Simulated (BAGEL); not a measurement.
**BNH5Cl (SMILES [NH3+][BH2-]Cl), step by step**

We compute a series of 8 runs (HF/def2-SV(P), HF/def2-SVP, HF/def2-SVPD, HF/def2-TZVP, HF/def2-TZVPP, HF/def2-TZVPPD, HF/def2-QZVP, HF/def2-QZVPPD) of BNH5Cl. 

Program for the calculation: BAGEL 1.2.2.

## 1. The system as given

BNH5Cl: 8 atoms, total charge 0, spin state singlet. SMILES: `[NH3+][BH2-]Cl`. Geometry: relaxed at GFN2-xTB.

Bond lengths: N1–B2 1.637 Å, B2–Cl3 1.841 Å, N1–H4 1.017 Å, N1–H5 1.017 Å, N1–H6 1.016 Å, B2–H7 1.184 Å, B2–H8 1.184 Å. Some angles: N1–B2–Cl3 101.1°, N1–B2–H7 108.0°, N1–B2–H8 108.1°, Cl3–B2–H7 111.1°, Cl3–B2–H8 111.1°, B2–N1–H4 107.4°, B2–N1–H5 107.3°, B2–N1–H6 112.2°, H7–B2–H8 116.3°, H4–N1–H5 108.4°.

## 2. The energy at HF/def2-SV(P) (density fitting with tzvpp-jkfit, property dipole) (run 1)

File job.json:

```json
{ "bagel" : [

{
  "title" : "molecule",
  "basis" : "def2-sv_p_.json",
  "df_basis" : "tzvpp-jkfit",
  "angstrom" : true,
  "geometry" : [
    { "atom" : "N", "xyz" : [      -0.408060,       0.605170,      -0.411000 ] },
    { "atom" : "B", "xyz" : [       0.288110,      -0.506700,       0.567920 ] },
    { "atom" : "Cl", "xyz" : [       1.343600,      -1.422040,      -0.630870 ] },
    { "atom" : "H", "xyz" : [      -0.906350,       0.099630,      -1.139370 ] },
    { "atom" : "H", "xyz" : [       0.341360,       1.138570,      -0.844750 ] },
    { "atom" : "H", "xyz" : [      -1.040090,       1.219660,       0.094230 ] },
    { "atom" : "H", "xyz" : [       0.948210,       0.068190,       1.364440 ] },
    { "atom" : "H", "xyz" : [      -0.566790,      -1.202480,       0.999420 ] }
  ]
},

{ "title" : "hf", "multipole" : 2 },

{ "title" : "print", "file" : "orbitals.molden", "orbitals" : true }

]}
```

The basis set def2-SV(P) is read from a file made from the Basis Set Exchange's data (not shown).

Command:

```
$ BAGEL_NUM_THREADS=1 BAGEL job.json > job.out
```

Standard output:

```text
* using 1 threads per process

  ===============================================================
  ===============================================================

  *** Geometry ***

  { "atom" : "N", "xyz" : [     -0.771122,      1.143606,     -0.776677 ] },
  { "atom" : "B", "xyz" : [      0.544449,     -0.957524,      1.073213 ] },
  { "atom" : "Cl", "xyz" : [      2.539036,     -2.687266,     -1.192172 ] },
  { "atom" : "H", "xyz" : [     -1.712753,      0.188273,     -2.153097 ] },
  { "atom" : "H", "xyz" : [      0.645077,      2.151585,     -1.596346 ] },
  { "atom" : "H", "xyz" : [     -1.965485,      2.304823,      0.178069 ] },
  { "atom" : "H", "xyz" : [      1.791857,      0.128860,      2.578418 ] },
  { "atom" : "H", "xyz" : [     -1.071078,     -2.272358,      1.888630 ] },

  Number of auxiliary basis functions:      370

  Since a DF basis is specified, we compute 2- and 3-index integrals:
    o Being stored without compression. Storage requirement is 0.009 GB

  Number of basis functions:       56
  Number of electrons      :       34

    * METHOD: MOLECULE                             0.35

  *** RHF ***

  === Nuclear Repulsion ===
    99.9339641324

      * DIIS with orbital gradients will be used.

  === RHF iteration (def2-sv_p_.json) ===
      0       -541.26341632          0.01805074           0.06
      1       -541.35155798          0.00814811           0.06
      2       -541.36681917          0.00184028           0.06
      3       -541.36795659          0.00026447           0.06
      4       -541.36798697          0.00006660           0.05
      5       -541.36798950          0.00001789           0.04
      6       -541.36798970          0.00000477           0.06
      7       -541.36798971          0.00000113           0.06
      8       -541.36798971          0.00000030           0.08
      9       -541.36798971          0.00000008           0.07
     10       -541.36798971          0.00000003           0.07
     11       -541.36798971          0.00000001           0.07
    * SCF iteration converged.

    * Permanent dipole moment:
           (    1.426701,    -1.912211,     0.731171) a.u.

    * Permanent second moment (around the center of charge):
          Qxx   -18.253281
          Qxy    -2.668585
          Qyy   -16.779452
          Qxz     1.101161
          Qyz    -0.920186
          Qzz   -21.593727

    * METHOD: HF                                   1.17

    * METHOD: PRINT                                0.02

  ===============================================================
```

It took 2.2 s on 1 thread of AMD EPYC (Zen 3), shared host; peak memory 0.08 GiB.

## 3. A single-point energy at HF/def2-SVP (density fitting with tzvpp-jkfit, property dipole) (run 2)

File job.json:

```json
{ "bagel": [

{
  "title": "molecule",
  "basis": "svp",
  "df_basis": "tzvpp-jkfit",
  "angstrom": true,
  "geometry": [
    { "atom": "N", "xyz": [   -0.408060,    0.605170,   -0.411000 ] },
    { "atom": "B", "xyz": [    0.288110,   -0.506700,    0.567920 ] },
    { "atom": "Cl", "xyz": [    1.343600,   -1.422040,   -0.630870 ] },
    { "atom": "H", "xyz": [   -0.906350,    0.099630,   -1.139370 ] },
    { "atom": "H", "xyz": [    0.341360,    1.138570,   -0.844750 ] },
    { "atom": "H", "xyz": [   -1.040090,    1.219660,    0.094230 ] },
    { "atom": "H", "xyz": [    0.948210,    0.068190,    1.364440 ] },
    { "atom": "H", "xyz": [   -0.566790,   -1.202480,    0.999420 ] }
  ]
},
{ "title": "hf", "multipole": 2 },
{ "title": "print", "file": "orbitals.molden", "orbitals": true }

]}
```

Command:

```
$ BAGEL_NUM_THREADS=1 BAGEL job.json > job.out
```

Standard output:

```text
* using 1 threads per process

  ===============================================================
  ===============================================================

  *** Geometry ***

  { "atom" : "N", "xyz" : [     -0.771122,      1.143606,     -0.776677 ] },
  { "atom" : "B", "xyz" : [      0.544449,     -0.957524,      1.073213 ] },
  { "atom" : "Cl", "xyz" : [      2.539036,     -2.687266,     -1.192172 ] },
  { "atom" : "H", "xyz" : [     -1.712753,      0.188273,     -2.153097 ] },
  { "atom" : "H", "xyz" : [      0.645077,      2.151585,     -1.596346 ] },
  { "atom" : "H", "xyz" : [     -1.965485,      2.304823,      0.178069 ] },
  { "atom" : "H", "xyz" : [      1.791857,      0.128860,      2.578418 ] },
  { "atom" : "H", "xyz" : [     -1.071078,     -2.272358,      1.888630 ] },

  Number of auxiliary basis functions:      370

  Since a DF basis is specified, we compute 2- and 3-index integrals:
    o Being stored without compression. Storage requirement is 0.015 GB

  Number of basis functions:       71
  Number of electrons      :       34

    * METHOD: MOLECULE                             0.44

  *** RHF ***

  === Nuclear Repulsion ===
    99.9339641324

      * DIIS with orbital gradients will be used.

  === RHF iteration (svp) ===
      0       -541.29031814          0.01564006           0.13
      1       -541.37587208          0.00724683           0.08
      2       -541.39013857          0.00156799           0.07
      3       -541.39120202          0.00023044           0.09
      4       -541.39123284          0.00005913           0.08
      5       -541.39123520          0.00001476           0.07
      6       -541.39123538          0.00000404           0.08
      7       -541.39123540          0.00000100           0.09
      8       -541.39123540          0.00000025           0.08
      9       -541.39123540          0.00000006           0.07
     10       -541.39123540          0.00000001           0.08
     11       -541.39123540          0.00000001           0.07
    * SCF iteration converged.

    * Permanent dipole moment:
           (    1.422218,    -1.903484,     0.719410) a.u.

    * Permanent second moment (around the center of charge):
          Qxx   -18.192080
          Qxy    -2.622931
          Qyy   -16.739070
          Qxz     1.093035
          Qyz    -0.911156
          Qzz   -21.493756

    * METHOD: HF                                   1.48

    * METHOD: PRINT                                0.03

  ===============================================================
```

Wall time 2.6 s (1 thread of AMD EPYC (Zen 3), shared host); peak memory 0.08 GiB.

Runs 3 to 7 aren't shown in full; the table further down has their settings and results.

## 4. A single-point energy at HF/def2-QZVPPD (density fitting with qzvpp-jkfit, property dipole) (run 8)

File job.json:

```json
{ "bagel" : [

{
  "title" : "molecule",
  "basis" : "def2-qzvppd.json",
  "df_basis" : "qzvpp-jkfit",
  "angstrom" : true,
  "geometry" : [
    { "atom" : "N", "xyz" : [      -0.408060,       0.605170,      -0.411000 ] },
    { "atom" : "B", "xyz" : [       0.288110,      -0.506700,       0.567920 ] },
    { "atom" : "Cl", "xyz" : [       1.343600,      -1.422040,      -0.630870 ] },
    { "atom" : "H", "xyz" : [      -0.906350,       0.099630,      -1.139370 ] },
    { "atom" : "H", "xyz" : [       0.341360,       1.138570,      -0.844750 ] },
    { "atom" : "H", "xyz" : [      -1.040090,       1.219660,       0.094230 ] },
    { "atom" : "H", "xyz" : [       0.948210,       0.068190,       1.364440 ] },
    { "atom" : "H", "xyz" : [      -0.566790,      -1.202480,       0.999420 ] }
  ]
},

{ "title" : "hf", "multipole" : 2 },

{ "title" : "print", "file" : "orbitals.molden", "orbitals" : true }

]}
```

The basis set def2-QZVPPD is read from a file made from the Basis Set Exchange's data (not shown).

Command:

```
$ BAGEL_NUM_THREADS=1 BAGEL job.json > job.out
```

Standard output:

```text
* using 1 threads per process

  ===============================================================
  ===============================================================

  *** Geometry ***

  { "atom" : "N", "xyz" : [     -0.771122,      1.143606,     -0.776677 ] },
  { "atom" : "B", "xyz" : [      0.544449,     -0.957524,      1.073213 ] },
  { "atom" : "Cl", "xyz" : [      2.539036,     -2.687266,     -1.192172 ] },
  { "atom" : "H", "xyz" : [     -1.712753,      0.188273,     -2.153097 ] },
  { "atom" : "H", "xyz" : [      0.645077,      2.151585,     -1.596346 ] },
  { "atom" : "H", "xyz" : [     -1.965485,      2.304823,      0.178069 ] },
  { "atom" : "H", "xyz" : [      1.791857,      0.128860,      2.578418 ] },
  { "atom" : "H", "xyz" : [     -1.071078,     -2.272358,      1.888630 ] },

  Number of auxiliary basis functions:      370

  Since a DF basis is specified, we compute 2- and 3-index integrals:
    o Being stored without compression. Storage requirement is 0.405 GB

  Number of basis functions:      370
  Number of electrons      :       34

    * METHOD: MOLECULE                             3.35

  *** RHF ***

  === Nuclear Repulsion ===
    99.9339641324

      * DIIS with orbital gradients will be used.

  === RHF iteration (def2-qzvppd.json) ===
      0       -541.33248354          0.01638963           0.94
      1       -541.56268503          0.01010935           1.18
      2       -541.65786633          0.00107950           1.23
      3       -541.66032261          0.00018655           0.93
      4       -541.66040848          0.00006907           0.80
      5       -541.66042123          0.00001517           0.93
      6       -541.66042214          0.00000451           0.81
      7       -541.66042221          0.00000157           0.99
      8       -541.66042222          0.00000055           1.27
      9       -541.66042222          0.00000022           0.96
     10       -541.66042222          0.00000005           0.95
     11       -541.66042222          0.00000002           0.98
     12       -541.66042222          0.00000001           0.83
    * SCF iteration converged.

    * Permanent dipole moment:
           (    1.398117,    -1.834198,     0.577905) a.u.

    * Permanent second moment (around the center of charge):
          Qxx   -18.602971
          Qxy    -2.502311
          Qyy   -17.184700
          Qxz     1.108366
          Qyz    -0.925241
          Qzz   -21.814089

    * METHOD: HF                                  15.08

    * METHOD: PRINT                                0.76

  ===============================================================
```

Wall time 21 s (1 thread of AMD EPYC (Zen 3), shared host); peak memory 0.55 GiB.

## 5. Overview of the runs

```tsv
run	level	integral approximation	energy (Eh)	dipole moment (D)	HOMO energy (eV)	LUMO energy (eV)	wall time
1	HF/def2-SV(P) (density fitting with tzvpp-jkfit, property dipole)	tzvpp-jkfit	-541.367990	6.34	-10.26	3.52	2.2 s
2	HF/def2-SVP (density fitting with tzvpp-jkfit, property dipole)	tzvpp-jkfit	-541.391235	6.31	-10.24	3.55	2.6 s
3	HF/def2-SVPD (density fitting with tzvpp-jkfit, property dipole)	tzvpp-jkfit	-541.404580	6.14	-10.54	1.62	3.6 s
4	HF/def2-TZVP (density fitting with tzvpp-jkfit, property dipole)	tzvpp-jkfit	-541.640317	6.14	-10.48	2.49	4.8 s
5	HF/def2-TZVPP (density fitting with tzvpp-jkfit, property dipole)	tzvpp-jkfit	-541.643238	6.11	-10.48	2.45	6.6 s
6	HF/def2-TZVPPD (density fitting with tzvpp-jkfit, property dipole)	tzvpp-jkfit	-541.644260	6.05	-10.52	1.03	9.4 s
7	HF/def2-QZVP (density fitting with qzvpp-jkfit, property dipole)	qzvpp-jkfit	-541.660291	6.07	-10.52	1.93	17 s
8	HF/def2-QZVPPD (density fitting with qzvpp-jkfit, property dipole)	qzvpp-jkfit	-541.660422	6.04	-10.53	0.83	21 s
```

## 6. Outcome

| quantity | value |
| --- | --- |
| run 8, HF/def2-QZVPPD: total energy | -541.66042 Eh |
| run 8, HF/def2-QZVPPD: dipole moment | 6.04 D |
| run 8, HF/def2-QZVPPD: HOMO energy | -10.53 eV |
| run 8, HF/def2-QZVPPD: LUMO energy | 0.83 eV |
| run 8, HF/def2-QZVPPD: HOMO–LUMO gap | 11.36 eV |

The dipole moment runs from 6.04 D (HF/def2-QZVPPD) to 6.34 D (HF/def2-SV(P)). The HOMO–LUMO gap runs from 11.36 eV (HF/def2-QZVPPD) to 13.79 eV (HF/def2-SVP). All runs together took 67 s, the longest 21 s.
